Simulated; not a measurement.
in.yaml

```yaml
crystal:
  periodic: [false, false, false]
  atoms:
    - {symbol: Ge, position_ang: [0.000000, -0.033402, 0.707833]}
    - {symbol: Cl, position_ang: [0.000000, 0.024074, -1.474553]}
    - {symbol: H, position_ang: [0.000000, 1.560437, 0.853542]}
basis:
  gaussian: {orbitals: "6-31G*"}
total_charge: 1
magnetization: {spin_polarized: true, initial_magnetization: 1}
correlation: {method: ccsdt, electrons: outside_noble_gas}
scf: {lower_state_search: off}
output: {forces: true}
```

```sh
$ dft run in.yaml --threads 1 --pin off --events-out ev --progress --plain --max-ram 2393MiB
```

The program prints:

```
these checks for a lower state are left out or cut short: starts, cluster_reference, orbital_swaps, neighbouring_geometries, increment
902 factors; integrals over basis functions are off by at most 1.7e-7 eV
mean field evaluation 1: about -68972.8297 eV, gradient 2.0e1 eV
mean field evaluation 2: about -68972.8582 eV, gradient 2.0e1 eV
mean field evaluation 4: about -68976.1102 eV, gradient 2.3e0 eV
mean field evaluation 8: about -68976.2022 eV, gradient 1.9e-1 eV
mean field evaluation 16: about -68976.2042 eV, gradient 5.1e-6 eV
mean field -68976.20419875 eV, -2534.8287505537 hartree, gradient 5.1e-6 eV, S^2 0.781733; 0 other end points of the search recorded, 0 dependent functions left out
19 core orbitals not correlated: weight in the atoms' cores, before any rotation towards them, 0.999 or more for the frozen orbitals, at most 0.000 for the correlated occupied ones
reference -68976.20419875 eV, -2534.8287505537 hartree; 6, 5 occupied and 31, 32 virtual orbitals, 902 factors
second order -5.00676778 eV of doubles, -0.00000000 eV of singles
cycle   1  -5.43039886 eV  change   -4.2e-1 eV  update   1.0e-1
cycle   2  -5.71389341 eV  change   -2.8e-1 eV  update   5.5e-2
cycle   3  -6.00686281 eV  change   -2.9e-1 eV  update   4.0e-2
cycle   4  -5.99403772 eV  change    1.3e-2 eV  update   1.8e-2
cycle   5  -5.98849169 eV  change    5.5e-3 eV  update   1.3e-2
cycle   6  -6.00539185 eV  change   -1.7e-2 eV  update   7.5e-3
cycle   7  -6.00979024 eV  change   -4.4e-3 eV  update   4.7e-3
cycle   8  -6.00834816 eV  change    1.4e-3 eV  update   2.4e-3
cycle   9  -6.00943399 eV  change   -1.1e-3 eV  update   1.6e-3
cycle  10  -6.00928328 eV  change    1.5e-4 eV  update   6.4e-4
cycle  11  -6.00949697 eV  change   -2.1e-4 eV  update   3.3e-4
cycle  12  -6.00967959 eV  change   -1.8e-4 eV  update   1.9e-4
cycle  13  -6.00965185 eV  change    2.8e-5 eV  update   8.4e-5
cycle  14  -6.00970751 eV  change   -5.6e-5 eV  update   5.2e-5
cycle  15  -6.00972446 eV  change   -1.7e-5 eV  update   3.0e-5
cycle  16  -6.00972965 eV  change   -5.2e-6 eV  update   1.9e-5
cycle  17  -6.00973479 eV  change   -5.1e-6 eV  update   1.2e-5
cycle  18  -6.00973219 eV  change    2.6e-6 eV  update   6.9e-6
cycle  19  -6.00973208 eV  change    1.2e-7 eV  update   3.8e-6
cycle  20  -6.00973320 eV  change   -1.1e-6 eV  update   2.1e-6
cycle  21  -6.00973387 eV  change   -6.7e-7 eV  update   1.2e-6
cycle  22  -6.00973404 eV  change   -1.7e-7 eV  update   7.3e-7
the calculation of the forces begins
Total energy: -68982.21393279 eV, -2535.0496042059 hartree
Atom 0 at     0.000000    -0.033402     0.707833 Å, force     0.000000     0.194794    -1.922339 eV/Å
Atom 1 at     0.000000     0.024074    -1.474553 Å, force     0.000000    -0.424765     1.369071 eV/Å
Atom 2 at     0.000000     1.560437     0.853542 Å, force    -0.000000     0.229971     0.553269 eV/Å
Dipole moment:    -0.000000     0.098539     0.586458 e Å
Checks for a lower state left out: starts, cluster_reference, orbital_swaps, neighbouring_geometries, increment
```

Forces (eV/Å):
```
Ge   0.000  0.195 -1.922
Cl   0.000 -0.425  1.369
H    0.000  0.230  0.553
```

Ran on 1 thread of Arm Neoverse V2, shared host: 91 s wall, 1.2 GiB peak host memory.
